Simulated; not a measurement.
Reaction (substitution at a C–N bond): `CNC(=N)O` + H₂S → `N=C(O)S` + CH₃NH₂

Program: an electronic-structure code. Geometries: PBE0-D4/def2-TZVP. ΔE: electronic, gas phase. CCSD(T)/CBS adds triple-zeta CCSD(T) − MP2 to the extrapolated MP2 energy (def2 sets, frozen cores). This one scheme is used for every species. DFT in def2-TZVPP. B3LYP here is the variant with VWN-RPA as its local correlation; programs differ in this. One conformer a species, not always the lowest.

`CNC(=N)O`:

```xyz
11

C    -1.236    0.389    0.945
N    -0.218   -0.529    0.508
C     0.601   -0.207   -0.522
N     0.416    0.821   -1.247
O     1.583   -1.144   -0.635
H    -1.876   -0.114    1.670
H    -0.819    1.295    1.398
H    -1.839    0.694    0.090
H     0.146   -1.198    1.162
H     1.079    0.882   -2.012
H     2.163   -0.889   -1.357
```

H₂S:

Cartesian coordinates in Å:
```
S -0.121 -0.585 -0.165
H -0.456 0.171 0.891
H 0.577 0.413 -0.726
```

`N=C(O)S`:

```xyz
7

N     0.358   -1.109   -0.002
C    -0.223    0.002   -0.113
O    -1.422    0.101   -0.704
S     0.260    1.626    0.401
H     1.256   -1.059    0.461
H    -1.659   -0.798   -0.973
H     1.429    1.238    0.930
```

CH₃NH₂:

```xyz
7

C    -0.512   -0.243   -0.043
N     0.904    0.085   -0.028
H    -1.188    0.576    0.245
H    -0.697   -1.081    0.633
H    -0.797   -0.573   -1.044
H     1.191    0.383    0.895
H     1.098    0.853   -0.657
```

| level | ΔE (kJ/mol) |
| --- | --- |
| B3LYP | 34.0 |
| HF/def2-QZVPP | 47.4 |

(1) What does CCSD(T)/CBS give? (Best estimate.)

Largest T1 diagnostic among the species: 0.014.

Results:

(1) The program gave: +34.0 kJ/mol. The listed levels differ from it by 0.0, 13.4 kJ/mol.

In def2-TZVPP, CCSD(T) changes the Hartree–Fock value by −11.4 kJ/mol (the triples alone add −2.9 kJ/mol) and MP2 changes it by −12.8 kJ/mol. From PBE to PBE0 (25 % exact exchange), in def2-TZVPP and without D4, ΔE moves by +7.0 kJ/mol.

CCSD(T)/CBS has its own doubt, a few kJ/mol and more with outer-core shells, so smaller differences from it don't rank the levels.

Wall-clock times of runs on species here (3 to 11 atoms): PBE0-D4/def2-TZVPP single point (4 runs), 0.25 to 2.5 s each on 2 to 4 threads; CCSD(T)/def2-QZVPP single point, 8 s on 2 threads; PBE0-D4/def2-TZVP relaxation (4 runs), 0.6 to 25 s each on 2 to 4 threads; MP2/def2-QZVPP single point (3 runs), 4.9 to 19 s each on 2 to 4 threads; PBE0-D4/def2-TZVP vibrational analysis (3 runs), 2.9 to 88 s each on 2 threads; CCSD(T)/def2-TZVPP single point (4 runs), 0.3 s to 2.1 min each on 2 to 4 threads. They ran on AMD EPYC 7R43 or Arm Neoverse V2 (where recorded). Some hosts were shared, and the program was a development build.
